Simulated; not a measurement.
The input, for the program:

```yaml
crystal:
  periodic: [false, false, false]
  atoms:
    - {symbol: N, position_ang: [0.000000, 0.000000, 0.000000]}
    - {symbol: As, position_ang: [0.000000, 0.000000, 1.603400]}
basis:
  gaussian: {orbitals: cc-pVDZ}
magnetization: {spin_polarized: true, initial_magnetization: 2}
hamiltonian: {xc: {name: PBE}}
output: {orbitals: {seedname: orbitals}}
```

```sh
$ dft run in.yaml --threads 1 --pin off --events-out ev --progress --plain --max-ram 2393MiB
```

Output:

```
465 factors; integrals over basis functions are off by at most 7.2e-4 eV
mean field evaluation 1: about -62303.9171 eV, gradient 4.7e1 eV
mean field evaluation 2: about -62214.6584 eV, gradient 1.0e2 eV
mean field evaluation 4: about -62314.2290 eV, gradient 7.6e0 eV
mean field evaluation 8: about -62314.6173 eV, gradient 1.1e-1 eV
mean field evaluation 16: about -62314.6175 eV, gradient 7.3e-5 eV
mean field evaluation 32: about -62314.7543 eV, gradient 4.7e-5 eV
mean field evaluation 64: about -62314.0115 eV, gradient 1.0e-1 eV
mean field evaluation 96: about -62314.5247 eV, gradient 5.0e0 eV
mean field -62314.75431499 eV, -2290.0249826182 hartree, gradient 1.3e-6 eV, S^2 2.004876; 11 other end points of the search recorded, 0 dependent functions left out
reference -62314.75433523 eV, -2290.0249833620 hartree; 21, 19 occupied and 20, 22 virtual orbitals, 465 factors
Total energy: -62314.75433523 eV, -2290.0249833620 hartree
```

Ran on 1 thread of Arm Neoverse V1, shared host: 5 s wall, 0.09 GiB peak host memory.
